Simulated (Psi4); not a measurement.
# A workflow on LiF (SMILES [Li][F]), part 2 of 2

Psi4 1.11. Earlier steps stand in the parts before.

### Step 4. The energy at CCSD(T)/cc-pVDZ (run 3)

calc.in reads:

```
memory 1600 MB

molecule {
  0 1
  Li    -0.641685     0.185642    -0.338798
  F      0.726949    -0.264169     0.371749
  units angstrom
}

set basis cc-pVDZ
set scf_type pk
set freeze_core true

energy_value = energy('ccsd(t)')
```

Command:

```
$ psi4 calc.in calc.out -n 1
```

calc.out (excerpt; [...] marks lines left out):

```text
[...]
  Running in c2v symmetry.
[...]
  Nuclear repulsion =    8.894555337965988
[...]
  Multiplicity = 1
[...]
  Nalpha       = 6
  Nbeta        = 6
[...]
    Number of basis functions: 28
[...]
   @RHF iter   1:  -106.85033858912084   -6.73999e-01   3.01231e-02 ADIIS/DIIS
[...]
   @RHF iter  10:  -106.94536118302858   -3.12639e-13   2.55394e-09 DIIS
[...]
    Orbital Energies [Eh]
    ---------------------
    Doubly Occupied:
       1A1   -26.111361     2A1    -2.451111     3A1    -1.367729
       4A1    -0.483846     1B2    -0.459806     1B1    -0.459806
[...]
  @RHF Final Energy:  -106.94536118302858
   => Energetics <=
    Nuclear Repulsion Energy =              8.8945553379659881
    One-Electron Energy =                -169.0125171034426046
    Two-Electron Energy =                  53.1726005824480410
    Total Energy =                       -106.9453611830285809
[...]
 Multipole Moments:
 ------------------------------------------------------------------------------------
     Multipole            Electronic (a.u.)      Nuclear  (a.u.)        Total (a.u.)
 ------------------------------------------------------------------------------------
 L = 1.  Multiply by 2.5417464519 to convert [e a0] to [Debye]
 Dipole X            :          0.0000000            0.0000000            0.0000000
 Dipole Y            :          0.0000000            0.0000000            0.0000000
 Dipole Z            :         -3.3376211            0.7174927           -2.6201284
 Magnitude           :                                                    2.6201284
[...]
      * MP2 total energy                      = -107.152729679577348
[...]
      * CCSD total energy                     = -107.152857923798123
[...]
      * CCSD(T) total energy                  = -107.155621047466155
[...]
```

Run time: 1.9 s. Hardware: 1 thread of Intel Xeon 6975P-C (Granite Rapids), shared host; peak memory 0.22 GiB.

### Step 5. Results

What follows sums up all 2 parts.

| quantity | value |
| --- | --- |
| run 1, B97-3c/def2-mTZVP: total energy at the end | -107.38245 Eh |
| run 1, B97-3c/def2-mTZVP: dipole moment | 6.30 D |
| run 1, B97-3c/def2-mTZVP: HOMO energy | -5.66 eV |
| run 1, B97-3c/def2-mTZVP: LUMO energy | -1.41 eV |
| run 1, B97-3c/def2-mTZVP: HOMO–LUMO gap | 4.25 eV |
| run 1, B97-3c/def2-mTZVP: bond length | 1.606 Å |
| run 2, B97-3c/def2-mTZVP: harmonic wavenumber | 853 cm⁻¹ |
| run 2, B97-3c/def2-mTZVP: zero-point energy | 5.1 kJ/mol |
| run 2, B97-3c/def2-mTZVP: ideal-gas entropy at 298.15 K (symmetry number 1 as used) | 48.0 cal/(mol K) |
| run 3, CCSD(T)/cc-pVDZ: total energy | -107.15562 Eh |
| run 3, CCSD(T)/cc-pVDZ: HOMO energy (Hartree–Fock orbitals) | -12.51 eV |
| run 3, CCSD(T)/cc-pVDZ: LUMO energy (Hartree–Fock orbitals) | -0.11 eV |
| run 3, CCSD(T)/cc-pVDZ: HOMO–LUMO gap (Hartree–Fock orbitals) | 12.40 eV |
| run 3, CCSD(T)/cc-pVDZ: correlation energy (2 core orbitals frozen) | -210.3 mEh |
| run 3, CCSD(T)/cc-pVDZ: (T) correction | -2.76 mEh |
| run 3, CCSD(T)/cc-pVDZ: T1 diagnostic | 0.020 |

What this shows: The optimisation (run 1, B97-3c/def2-mTZVP) took 7 steps and changed the energy by -0.111 eV. The one mode (run 2, B97-3c/def2-mTZVP) is real, so the shape is a minimum at this level. The triples (run 3, CCSD(T)/cc-pVDZ) make up 1.3 % of the correlation energy.
